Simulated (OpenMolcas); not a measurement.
# BN2H5 (SMILES NBN): SOS-MP2/6-311++G(2d,2p) (RICD fitting, electric field 0.005 a.u., field axis z), part 2 of 2

OpenMolcas 26.06. The steps go on from the part before.

## Step 3: The distorted shape

Input file test.inp:

```
* BH5N2 SOS-MP2
&gateway
baslib=$CurrDir
coord
8
angstrom
N       -1.262274       0.548972      -0.776483
B        0.194200       0.386600       0.200500
N        0.848200      -0.845200       0.401400
H       -1.718074      -0.212028      -1.248783
H       -1.715174       1.433372      -0.909083
H        0.649700       1.368600       0.718000
H        1.676700      -0.919800       0.960900
H        0.545000      -1.720300       0.011600
basis=6-311ppG2d2p
group=NoSym
ricd
acd
&seward
&ffpt
dipole
Z -0.005
&scf
prorbitals=1 2
&mbpt2
sosmp2
frozen=3
```

The basis set 6-311++G(2d,2p) is read from a file made from the Basis Set Exchange's data (not shown).

Started as:

```console
$ export MOLCAS_MEM=1860
$ pymolcas test.inp > test.log
```

Log:

```text
--- Start Module: gateway ---

                                              &GATEWAY

                       available to each process: 1.9 GB of memory, 1 thread

 Basis Set     1 Label: N.6-311PPG2D2P
 Basis set is read from library:.
 basistype.tbl is not found

 Basis Set     2 Label: B.6-311PPG2D2P
 Basis set is read from library:.
 basistype.tbl is not found

 Basis Set     3 Label: N.6-311PPG2D2P
 Basis set is read from library:.
 basistype.tbl is not found

 Basis Set     4 Label: H.6-311PPG2D2P
 Basis set is read from library:.
 basistype.tbl is not found

++    Symmetry information:
      ---------------------

                    Character Table for C1

                             E
                    a        1  x, y, xy, Rz, z, xz, Ry, yz, Rx, I
--

++    Basis set information:
      ----------------------

      Basis set label: N.6-311PPG2D2P.........

      Electronic valence basis set:
      ------------------
      Associated Effective Charge   7.000000 au
      Associated Actual Charge      7.000000 au
      Nuclear Model: Point charge

      Shell  nPrim  nBasis  Cartesian Spherical Contaminant
         s      12       5        X
         p       6       4        X
         d       2       2                 X

      Basis set label: B.6-311PPG2D2P.........

      Electronic valence basis set:
      ------------------
      Associated Effective Charge   5.000000 au
      Associated Actual Charge      5.000000 au
      Nuclear Model: Point charge

      Shell  nPrim  nBasis  Cartesian Spherical Contaminant
         s      12       5        X
         p       6       4        X
         d       2       2                 X

      Basis set label: N.6-311PPG2D2P.........

      Electronic valence basis set:
      ------------------
      Associated Effective Charge   7.000000 au
      Associated Actual Charge      7.000000 au
      Nuclear Model: Point charge

      Shell  nPrim  nBasis  Cartesian Spherical Contaminant
         s      12       5        X
         p       6       4        X
         d       2       2                 X

      Basis set label: H.6-311PPG2D2P.........

      Electronic valence basis set:
      ------------------
      Associated Effective Charge   1.000000 au
      Associated Actual Charge      1.000000 au
      Nuclear Model: Point charge

      Shell  nPrim  nBasis  Cartesian Spherical Contaminant
         s       6       4        X
         p       2       2        X
--

++    Molecular structure info:
      -------------------------

                    ************************************************
                    **** Cartesian Coordinates / bohr, angstrom ****
                    ************************************************

     Center  Label                x              y              z                     x              y              z
        1      N1              -2.385352       1.037407      -1.467340             -1.262274       0.548972      -0.776483
        2      B2               0.366985       0.730568       0.378890              0.194200       0.386600       0.200500
        3      N3               1.602866      -1.597197       0.758536              0.848200      -0.845200       0.401400
[... 4 lines of this table left out ...]
        8      H8               1.029901      -3.250896       0.021921              0.545000      -1.720300       0.011600

                    ***************************************
                    *    InterNuclear Distances / bohr    *
                    ***************************************

               1 N1            2 B2            3 N3            4 H4            5 H5            6 H6
    1 N1       0.000000
    2 B2       3.328374        0.000000
    3 N3       5.272717        2.662709        0.000000
    4 H4       1.899097        4.673231        5.888483        0.000000
    5 H5       1.894317        4.618289        6.938189        3.174934        0.000000
    6 H6       4.840398        2.267365        4.242655        6.538828        5.425925        0.000000
    7 H7       7.023418        4.000999        1.894461        7.770459        8.564247        4.762149
    8 H8       5.680791        4.052029        1.898845        5.664437        7.535647        5.991137

               7 H7            8 H8
    7 H7       0.000000
    8 H8       3.174917        0.000000

                    *******************************************
                    *    InterNuclear Distances / angstrom    *
                    *******************************************

               1 N1            2 B2            3 N3            4 H4            5 H5            6 H6
    1 N1       0.000000
    2 B2       1.761300        0.000000
    3 N3       2.790202        1.409045        0.000000
    4 H4       1.004959        2.472968        3.116051        0.000000
    5 H5       1.002429        2.443893        3.671531        1.680103        0.000000
    6 H6       2.561428        1.199838        2.245117        3.460199        2.871276        0.000000
    7 H7       3.716633        2.117238        1.002506        4.111950        4.532004        2.520021
    8 H8       3.006145        2.144241        1.004826        2.997491        3.987692        3.170373

               7 H7            8 H8
    7 H7       0.000000
    8 H8       1.680094        0.000000

[... 71 lines left out ...]
      Nuclear repulsion energy =   63.97875125
[... 29 lines left out ...]
      Nuclear repulsion energy =   63.98040495
[... 43 lines left out ...]
++ Convergence information
                                   SCF        iterations: Energy and convergence statistics
[... 15 lines left out ...]
       Convergence after  11 Iterations
[... 3 lines left out ...]
 *                                             SCF/KS-DFT Program, Final results                                             *
 *                                                       Final Results                                                       *
[... 51 lines left out ...]
  Index Energy  Occupation Coefficients ...

    1  -15.5575    2.0000         55 N3     1s     ( 0.558),    56 N3     1s     ( 0.468),

    2  -15.5261    2.0000          1 N1     1s     (-0.558),     2 N1     1s     (-0.468),
[... 25 lines of this table left out ...]
   11   -0.4495    2.0000         61 N3     2px    (-0.206),    62 N3     2px    (-0.205),    68 N3     2pz    ( 0.183),    69 N3     2pz    ( 0.296),
                                  70 N3     2pz    ( 0.291),

   12   -0.3647    2.0000          7 N1     2px    (-0.213),     8 N1     2px    (-0.220),    14 N1     2pz    ( 0.196),    15 N1     2pz    ( 0.308),
                                  16 N1     2pz    ( 0.323),

   13    0.0364    0.0000          5 N1     1s     (-1.538),    59 N3     1s     (-1.339),    85 H4     1s     ( 2.108),   105 H6     1s     (-2.190),
                                 125 H8     1s     ( 1.698),

   14    0.0550    0.0000          5 N1     1s     (-1.181),    59 N3     1s     ( 1.949),    95 H5     1s     ( 2.176),   115 H7     1s     (-1.242),
                                 125 H8     1s     (-1.551),

   15    0.0640    0.0000         32 B2     1s     (-3.316),    85 H4     1s     ( 1.665),   105 H6     1s     ( 2.731),

   16    0.0807    0.0000         32 B2     1s     (-4.863),
[... 26 lines of this table left out ...]
                                  71 N3     2pz    (-1.972),    84 H4     1s     ( 0.995),    85 H4     1s     ( 1.541),   124 H8     1s     (-1.391),
                                 125 H8     1s     (-1.396),

   29    0.2669    0.0000          5 N1     1s     (-1.916),    13 N1     2py    ( 2.787),    17 N1     2pz    ( 1.707),    31 B2     1s     (-2.473),
                                  36 B2     2px    ( 1.882),    59 N3     1s     ( 3.078),    84 H4     1s     ( 3.333),    85 H4     1s     ( 2.705),
                                 105 H6     1s     (-1.854),   115 H7     1s     (-2.318),
[... 13 lines of this table left out ...]
   35    0.3620    0.0000         13 N1     2py    (-3.095),    31 B2     1s     ( 3.445),    63 N3     2px    ( 2.659),    94 H5     1s     ( 4.766),
                                 114 H7     1s     (-2.909),

   36    0.4323    0.0000         39 B2     2py    (-2.519),    59 N3     1s     (-3.905),    63 N3     2px    ( 4.058),    71 N3     2pz    ( 3.064),
                                 114 H7     1s     (-4.703),   124 H8     1s     ( 4.895),

   37    0.5060    0.0000         13 N1     2py    (-6.392),    31 B2     1s     (-4.866),    39 B2     2py    ( 5.260),    59 N3     1s     ( 7.336),
                                  84 H4     1s     (-5.429),    94 H5     1s     ( 5.101),

--

++    Molecular charges:
      ------------------

      Mulliken charges per centre and basis function type
      ---------------------------------------------------

                N1      B2      N3      H4      H5      H6      H7      H8
      1s       3.6117  2.6928  3.5105  0.7908  0.7700  0.9889  0.7754  0.7809
      2px      1.4272  0.4114  1.3402  0.0196  0.0202  0.0050  0.0325  0.0177
      2pz      1.6283  0.3504  1.5120  0.0280  0.0251  0.0053  0.0276  0.0242
[... 8 lines of this table left out ...]
      N-E     -0.7807  0.7130 -0.5199  0.1400  0.1588 -0.0096  0.1506  0.1478

      Total electronic charge=   24.000000

      Total            charge=   -0.000000
--

++    Molecular properties:
      ---------------------

      Charge (e):
                      =   -0.0000
      Dipole Moment (debye):
      Origin of the operator (angstrom)=   -0.0959    0.0013   -0.0798
                   X=  1.0189E+00               Y= -1.4122E+00               Z=  7.7220E-01           Total=  1.9050E+00
      Quadrupole Moment (debye*angstrom):
      Origin of the operator (angstrom)=   -0.0959    0.0013   -0.0798
                  XX= -1.8102E+01              XY= -1.5708E+00              XZ=  3.2104E+00              YY= -1.6478E+01
                  YZ=  3.5064E-01              ZZ= -2.0997E+01
      In traceless form (debye*angstrom)
                  XX=  6.3559E-01              XY= -2.3562E+00              XZ=  4.8157E+00              YY=  3.0712E+00
                  YZ=  5.2596E-01              ZZ= -3.7068E+00
--

--- Stop Module: scf /rc=_RC_ALL_IS_WELL_ ---
--- Module scf spent 2 seconds ---

--- Start Module: mbpt2 ---

                                               &MBPT2

                       available to each process: 1.9 GB of memory, 1 thread

WARNING!
Default frozen orbitals as non valence orbitals is overwritten by user input.
Default values:   3

      Cartesian coordinates in angstrom:
      -----------------------------------------------------
      No.  Label        X            Y            Z
      -----------------------------------------------------
       1   N1        -1.26227400   0.54897200  -0.77648300
       2   B2         0.19420000   0.38660000   0.20050000
       3   N3         0.84820000  -0.84520000   0.40140000
[... 4 lines of this table left out ...]
       8   H8         0.54500000  -1.72030000   0.01160000
      -----------------------------------------------------
      Nuclear repulsion energy =   63.98040495

      Contents of RUNFILE file:
      -------------------------

      Symmetry species                           1
                                                 a
      Number of basis functions                131
      Frozen occupied orbitals                   3
      Active occupied orbitals                   9
      Active external orbitals                 119
      Deleted external orbitals                  0

      Reference numbers of frozen occupied orbitals according to the original input sequence
      symmetry species 1                        1  2  3

      Energies of the active occupied orbitals

      symmetry species 1                    -1.165172     -1.081360     -0.715437     -0.685933     -0.628950
                                            -0.559528     -0.487692     -0.449486     -0.364696

      Energies of the active external orbitals

      symmetry species 1                     0.036408      0.054980      0.064007      0.080678      0.085862
                                             0.105360      0.116207      0.131382      0.150010      0.175793
                                             0.218335      0.223045      0.227162      0.232819      0.253894
                                             0.256897      0.266930      0.291610      0.307472      0.331345
[... 19 lines of this table left out ...]
                                             6.430755     15.655329     37.028432     37.071826

      ********************************************************************************************************
      *                                               Results                                                *
      ********************************************************************************************************

       Opposite-Spin (OS) scaling factor    =        1.3000000000
       SCF energy                           =     -136.5773513344 a.u.
       SOS 2nd-order correlation energy     =       -0.4887484770 a.u.

       Total SOS-MP2 energy                 =     -137.0660998114 a.u.

::    Total MBPT2 energy                             -137.0660998114

       Zeroth-order energy (E0)             =      -25.7519541576 a.u.

       Shanks-type energy S1(E)             =     -137.0682647772 a.u.

--- Stop Module: mbpt2 /rc=_RC_ALL_IS_WELL_ ---

.##################.
.# Happy landing! #.
.##################.

    Timing: Wall=4.90 User=4.54 System=0.34
```

Run time: 5.4 s. Hardware: 1 thread of Arm Neoverse V1, shared host.

## Step 4: Results

The summary covers parts 1 to 2.

At SOS-MP2/6-311++G(2d,2p) (RICD fitting, electric field 0.005 a.u., field axis z), 3 core orbitals frozen:

| quantity | value |
| --- | --- |
| first shape: total energy | -137.11117 Eh |
| first shape: dipole moment (mean-field density) | 1.10 D |
| first shape: HOMO–LUMO gap (Hartree–Fock orbitals) | 11.20 eV |
| first shape: correlation energy (3 core orbitals frozen) | -482.9 mEh |
| distorted shape: total energy | -137.06610 Eh |
| distorted shape: dipole moment (mean-field density) | 1.90 D |
| distorted shape: HOMO–LUMO gap (Hartree–Fock orbitals) | 10.91 eV |
| distorted shape: correlation energy (3 core orbitals frozen) | -488.7 mEh |
| energy change with the N1–B2 bond stretched from 1.409 to 1.761 Å | 1.227 eV |

With the N1–B2 bond stretched from 1.409 to 1.761 Å the energy rises by 1.23 eV (118 kJ/mol). The first shape isn't relaxed at this level, so the change isn't measured from a minimum. Mulliken charges (first shape) of the mean-field density run from -0.54 on N1 to +0.59 on B2; in a basis this large or diffuse they mean little. Mulliken charges (distorted shape) of the mean-field density run from -0.78 on N1 to +0.71 on B2; in a basis this large or diffuse they mean little.
